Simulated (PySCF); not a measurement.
Methyl propanoate, C₄H₈O₂.
Numbering: `[CH3:1][CH2:2][C:3](=[O:4])[O:5][CH3:6]` (hydrogens: H7, H8, H9 on C1; H10, H11 on C2; H12, H13, H14 on C6)

Level of theory: TDDFT PBE0/def2-SVPD, vertical, gas phase, core orbitals frozen in the response in PySCF 2.14.0, density-fitted response routines. The structure is a single PBE0-D3(BJ)/def2-SVP conformer in the gas phase; no vibrational or solvent corrections. Torsions of this conformer, `[CH3:1][CH2:2][C:3](=[O:4])[O:5][CH3:6]`: C1–C2–C3–O4 -4°, C2–C3–O5–C6 179°.

**Question.** Predict the UV-vis stick spectrum at this level.

**Answer.** 

```csv
state,E (eV),λ (nm),ν̃ (cm⁻¹),f,"main configurations (H = HOMO, L = LUMO)"
S1,5.98,207.2,48270,0.0008,H→L (98%)
S2,7.50,165.3,60490,0.016,H→L+1 (97%)
S3,8.02,154.6,64670,0.105,H-1→L (85%)
S4,8.21,151.0,66240,0.013,H-1→L+1 (95%)
S5,8.34,148.7,67260,0.0043,H→L+2 (88%)
S6,8.59,144.3,69310,0.0001,H-3→L (94%)
S7,8.63,143.6,69620,0.010,H→L+3 (90%)
S8,8.90,139.4,71750,0.058,"H-2→L (64%), H→L+4 (26%)"
S9,8.94,138.7,72100,0.0006,H→L+5 (95%)
S10,8.99,138.0,72480,0.015,H-1→L+2 (88%)
```

Triplets (Tamm–Dancoff): T1 5.42 eV, H→L (97%); T2 6.20 eV, H-1→L (80%); T3 7.40 eV, H→L+1 (96%); T4 7.87 eV, H-2→L (55%), H-6→L (22%), H-1→L (16%).

The lowest singlet comes at 207 nm (577 kJ/mol) in the ultraviolet; it is very weak; its leading configuration is HOMO→LUMO (98%). The most intense listed level is S3 at 8.02 eV (155 nm, f = 0.105), 2.03 eV above S1. S1 has the pattern of n→π* at C=O. Of the 10 states listed, 6 reach f = 0.01 and 1 stays under 0.0005. Weighted by f, the mean energy of these states is 8.32 eV. The listed states span 3.00 eV, and the widest gap between neighbours is 1.52 eV (S1 to S2). All these states lie below the vertical ionisation energy of 10.31 eV (ΔSCF). The window holds the lowest 10 singlets.

Timing: the TDDFT PBE0/def2-SVPD run behind this (14 atoms in its input) needed 62 s of wall time on one thread (processor not recorded).
